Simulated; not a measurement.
Cohesive energy (eV/atom) of solids drawn from the class of silicides and borides, at two levels: PBEsol (plane waves, PAW), and r²SCAN (plane waves, PAW).

| solid | PBEsol | r²SCAN | shift (eV/atom) |
|---|---|---|---|
| B20 (FeSi-type) MnSi | 5.31 | 4.28 | -1.03 |
| C11b WSi2 | 6.80 | 6.08 | -0.72 |
| CaB6-type CaB6 | 6.42 | 6.08 | -0.34 |
| A15 Mo3Si | 6.95 | 5.72 | -1.23 |
| AlB2-type HfB2 | 7.89 | 7.32 | -0.57 |
| AlB2-type TiB2 | 7.52 | 6.80 | -0.72 |
| AlB2-type ZrB2 | 7.80 | 7.09 | -0.71 |
| AlB2-type MgB2 | 5.16 | 4.88 | -0.28 |
| C11b MoSi2 | 6.27 | 5.46 | -0.81 |

The shifts run from -1.23 eV/atom to -0.28 eV/atom, with a median of -0.72 eV/atom.

Over all 9 rows r²SCAN is the larger in 0.

The program's runs of these crystals have no spin polarisation, but for B20 (FeSi-type) MnSi. A magnetic state wasn't tried for AlB2-type TiB2 with meta-GGA or hybrid levels, which favour moments.

Density-functional runs with spin start from parallel moments for B20 (FeSi-type) MnSi.

Spin–orbit coupling is left out, also for the solids with elements from indium on (C11b WSi2, AlB2-type HfB2); its size isn't shown.

Free atoms are spin-polarised, in the lowest state found; at levels without +SOC their spin–orbit coupling is left out. Each level is taken at its own relaxed cell. The program's density-functional and Hartree–Fock values are scalar-relativistic unless marked +SOC, with PAW data made under PBE.
